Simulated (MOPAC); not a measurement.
# C2H4N2 (SMILES NC#CN): PM7

What is the adiabatic ionisation energy of C2H4N2 at PM7? 

Program for the calculation: MOPAC 23.2.5.

6 further runs of the same task are left out: 6 set aside as unsound or not needed.

**1. The system as given**

C2H4N2 has 8 atoms, charge 0, and is taken as a singlet. SMILES: `NC#CN`. All atoms were displaced at random from a relaxed shape. The run starts from this shape.

Bond lengths: N1–C2 1.328 Å, C2–C3 1.229 Å, C3–N4 1.341 Å, N1–H5 1.028 Å, N1–H6 0.983 Å, N4–H7 1.001 Å, N4–H8 1.013 Å. Angles: N1–C2–C3 178.5°, C2–C3–N4 176.7°, C2–N1–H5 115.6°, C2–N1–H6 118.5°, C3–N4–H7 116.4°, C3–N4–H8 115.6°, H5–N1–H6 113.6°, H7–N4–H8 113.9°.

**2. A geometry optimisation at PM7**

mol.mop reads:

```
PM7 GNORM=0.05 EF MULLIK CYCLES=300 DISP BONDS THREADS=1 AUX(PRECISION=6)
C2H4N2
NC#CN
N     -0.400275 1     1.866221 1    -0.348141 1
C     -0.100796 1     0.587893 1    -0.151921 1
C      0.206170 1    -0.587248 1     0.038678 1
N      0.575530 1    -1.868632 1     0.176416 1
H     -0.772710 1     2.097825 1    -1.277359 1
H     -0.827956 1     2.366027 1     0.382942 1
H      1.497865 1    -2.030893 1     0.530689 1
H     -0.127216 1    -2.486924 1     0.563305 1
```

Run with:

```console
$ mopac mol.mop
```

mol.out:

```text
MOPAC v23.2.5
PM7 CALCULATION RESULTS
[...]
 *  GNORM      - EXIT WHEN GRADIENT NORM DROPS BELOW 0.050
[...]
           Empirical Formula: C2 H4 N2  =     8 atoms
      MOLECULAR POINT GROUP   :   C1
[...]
 CYCLE:     1 TIME:   0.004 TIME LEFT:  2.00D  GRAD.:    56.816 HEAT:  61.78755
[...]
 CYCLE:    36 TIME:   0.000 TIME LEFT:  2.00D  GRAD.:     0.038 HEAT:  58.82552
[...]
     SCF FIELD WAS ACHIEVED
[...]
     *    WARNING - An energy term is incorrect or missing!
     *    FINAL HEAT OF FORMATION     =     58.82552 KCAL/MOL
     *    SUM OF CONTRIBUTIONS TO HoF =     56.38883 KCAL/MOL
     *                     DIFFERENCE =      2.43669 KCAL/MOL
          TOTAL ENERGY            =       -670.22114 EV
          ELECTRONIC ENERGY       =      -1919.47963 EV
          CORE-CORE REPULSION     =       1249.25849 EV
          COSMO AREA              =         97.43 SQUARE ANGSTROMS
          COSMO VOLUME            =         76.91 CUBIC ANGSTROMS
          GRADIENT NORM           =          0.03754          =       0.01327 PER ATOM
          IONIZATION POTENTIAL    =          8.330796 EV
          HOMO LUMO ENERGIES (EV) =         -8.331  1.811
          NO. OF FILLED LEVELS    =         11
          MOLECULAR WEIGHT        =         56.0670         POINT GROUP:  C2
[...]
                             CARTESIAN COORDINATES
   1    N       -0.409839424     1.885030218    -0.374644138
   2    C       -0.145158494     0.613377996    -0.128947036
   3    C        0.198062173    -0.623632622     0.071790689
   4    N        0.587727661    -1.881096357     0.191448675
   5    H       -0.719786707     2.134898748    -1.296289465
   6    H       -0.791119510     2.442018322     0.367794856
   7    H        1.535247493    -2.059096007     0.471446843
   8    H       -0.083042857    -2.557812410     0.505769390
           Empirical Formula: C2 H4 N2  =     8 atoms
      MOLECULAR POINT GROUP   :   C2
[...]
              NET ATOMIC CHARGES AND DIPOLE CONTRIBUTIONS
  ATOM NO.   TYPE          CHARGE      No. of ELECS.   s-Pop       p-Pop
    1          N          -0.478860        5.4789     1.50770     3.97116
    2          C          -0.087472        4.0875     1.01286     3.07461
    3          C          -0.087259        4.0873     1.01280     3.07446
    4          N          -0.479014        5.4790     1.50746     3.97156
    5          H           0.283021        0.7170     0.71698
    6          H           0.283197        0.7168     0.71680
    7          H           0.283126        0.7169     0.71687
    8          H           0.283261        0.7167     0.71674
 DIPOLE           X         Y         Z       TOTAL
 POINT-CHG.    -0.511    -0.060     0.513     0.727
 HYBRID        -0.430    -0.050     0.430     0.610
 SUM           -0.941    -0.110     0.943     1.337
[...]
 * JOB ENDED NORMALLY *
[...]
```

Run time: 0.14 s. Hardware: 1 thread of AMD EPYC 7R13 (Zen 3), shared host.

Step by step:

```csv
step,energy from the first frame kept (eV),largest force (eV/Å)
0,0.0000,1.6853
2,-0.0595,1.4048
4,-0.1044,0.5694
6,-0.1127,1.2418
8,-0.1195,0.8229
10,-0.1241,0.1163
12,-0.1261,0.0699
14,-0.1269,0.0352
16,-0.1277,0.0368
18,-0.1280,0.0242
20,-0.1281,0.0130
22,-0.1282,0.0207
24,-0.1284,0.0087
26,-0.1284,0.0028
28,-0.1284,0.0043
30,-0.1284,0.0052
32,-0.1284,0.0017
34,-0.1284,0.0015
35,-0.1284,0.0010
```

After the run. Bond lengths: N1–C2 1.322 Å, C2–C3 1.299 Å, C3–N4 1.322 Å, N1–H5 1.004 Å, N1–H6 1.003 Å, N4–H7 1.004 Å, N4–H8 1.003 Å. Angles: N1–C2–C3 175.9°, C2–C3–N4 175.9°, C2–N1–H5 118.2°, C2–N1–H6 118.2°, C3–N4–H7 118.2°, C3–N4–H8 118.2°, H5–N1–H6 115.1°, H7–N4–H8 115.1°.

**3. The doublet cation: a geometry optimisation at PM7**

c2h4n2.mop reads:

```
PM7 DISP DOUBLET GNORM=0.05 UHF CHARGE=1 CYCLES=300 AUX(PRECISION=6) T=10M THREADS=1
C2H4N2, PM7

N -0.409839 1 1.885030 1 -0.374644 1
C -0.145158 1 0.613378 1 -0.128947 1
C 0.198062 1 -0.623633 1 0.071791 1
N 0.587728 1 -1.881096 1 0.191449 1
H -0.719787 1 2.134899 1 -1.296289 1
H -0.791120 1 2.442018 1 0.367795 1
H 1.535247 1 -2.059096 1 0.471447 1
H -0.083043 1 -2.557812 1 0.505769 1
```

Run with:

```console
$ mopac c2h4n2.mop
```

c2h4n2.out, shortened:

```text
MOPAC v23.2.5
PM7 CALCULATION RESULTS
[...]
 *  GNORM      - EXIT WHEN GRADIENT NORM DROPS BELOW 0.050
[...]
           Empirical Formula: C2 H4 N2  =     8 atoms
      MOLECULAR POINT GROUP   :   C2
[...]
 CYCLE:     1 TIME:   0.012 TIME LEFT: 10.00M  GRAD.:   180.552 HEAT:  241.3090
[...]
 CYCLE:    55 TIME:   0.004 TIME LEFT: 10.00M  GRAD.:     0.033 HEAT:  221.6079
[...]
     SCF FIELD WAS ACHIEVED
[...]
     *    WARNING - An energy term is incorrect or missing!
     *    FINAL HEAT OF FORMATION     =    221.60788 KCAL/MOL
     *    SUM OF CONTRIBUTIONS TO HoF =    220.30701 KCAL/MOL
     *                     DIFFERENCE =      1.30087 KCAL/MOL
          TOTAL ENERGY            =       -663.11292 EV
          ELECTRONIC ENERGY       =      -1916.55079 EV
          CORE-CORE REPULSION     =       1253.43786 EV
          COSMO AREA              =         96.64 SQUARE ANGSTROMS
          COSMO VOLUME            =         76.05 CUBIC ANGSTROMS
          GRADIENT NORM           =          0.03303          =       0.01168 PER ATOM
          IONIZATION POTENTIAL    =         13.941032 EV
          ALPHA SOMO LUMO (EV)    =        -13.941 -5.138
          BETA  SOMO LUMO (EV)    =        -16.064 -6.125
          NO. OF ALPHA ELECTRONS  =         11
[...]
                             CARTESIAN COORDINATES
[...]
              NET ATOMIC CHARGES AND DIPOLE CONTRIBUTIONS
  ATOM NO.   TYPE          CHARGE      No. of ELECS.   s-Pop       p-Pop
    1          N          -0.260675        5.2607     1.47164     3.78903
    2          C           0.071954        3.9280     1.01554     2.91250
    3          C           0.071956        3.9280     1.01554     2.91251
    4          N          -0.260654        5.2607     1.47162     3.78903
    5          H           0.344369        0.6556     0.65563
    6          H           0.344357        0.6556     0.65564
    7          H           0.344340        0.6557     0.65566
    8          H           0.344352        0.6556     0.65565
 DIPOLE           X         Y         Z       TOTAL
 POINT-CHG.    -0.002    -0.001    -0.002     0.003
 HYBRID        -0.000    -0.000    -0.000     0.001
 SUM           -0.002    -0.001    -0.002     0.003
[...]
                    (S**2)  =    0.798368
[...]
 * JOB ENDED NORMALLY *
[...]
```

Run time: 0.22 s. Hardware: 1 thread of AMD EPYC 7R13 (Zen 3), shared host.

Step by step:

```
step  energy from the first frame kept (eV)  largest force (eV/Å)
   0                                 0.0000                5.2572
   3                                -0.2083                1.1627
   6                                -0.2973                1.0153
   9                                -0.3153                0.2825
  12                                -0.3273                0.1316
  15                                -0.3329                0.1092
  18                                -0.3421                0.1391
  21                                -0.3857                0.1979
  24                                -0.6030                1.1628
  27                                -0.8170                1.3172
  30                                -0.8479                0.2054
  33                                -0.8526                0.1701
  36                                -0.8537                0.1143
  39                                -0.8538                0.0701
  42                                -0.8541                0.0143
  45                                -0.8543                0.0114
  48                                -0.8543                0.0043
  51                                -0.8543                0.0030
  54                                -0.8543                0.0008
```

After the run. Bond lengths: N1–C2 1.290 Å, C2–C3 1.307 Å, C3–N4 1.290 Å, N1–H5 1.019 Å, N1–H6 1.019 Å, N4–H7 1.019 Å, N4–H8 1.019 Å. Angles: N1–C2–C3 180.0°, C2–C3–N4 180.0°, C2–N1–H5 121.5°, C2–N1–H6 121.5°, C3–N4–H7 121.5°, C3–N4–H8 121.5°, H5–N1–H6 117.0°, H7–N4–H8 117.0°.

**4. Summary of results**

At PM7:

```
                                                               quantity           value
                                    run 1, PM7: total energy at the end    -24.63017 Eh
                                              run 1, PM7: dipole moment          1.34 D
                                                run 1, PM7: HOMO energy        -8.33 eV
                                                run 1, PM7: LUMO energy         1.81 eV
                                              run 1, PM7: HOMO–LUMO gap        10.14 eV
                                          run 1, PM7: dispersion energy    -1.37 kJ/mol
                                          run 1, PM7: heat of formation   58.8 kcal/mol
                                doublet cation: total energy at the end    -24.36895 Eh
                             doublet cation: HOMO energy (over α and β)       -13.94 eV
                             doublet cation: LUMO energy (over α and β)        -6.12 eV
                                      doublet cation: dispersion energy    -1.37 kJ/mol
                                      doublet cation: heat of formation  221.6 kcal/mol
                                                   doublet cation: ⟨S²⟩           0.798
adiabatic ionisation energy (to the doublet cation, no zero-point term)        7.059 eV
```

**Reading.** The adiabatic ionisation energy (to the doublet cation, no zero-point term) is 7.06 eV (163 kcal/mol). The optimisation (run 1, PM7) took 35 steps and changed the energy by -0.128 eV. The optimisation (doublet cation) took 54 steps and changed the energy by -0.854 eV.
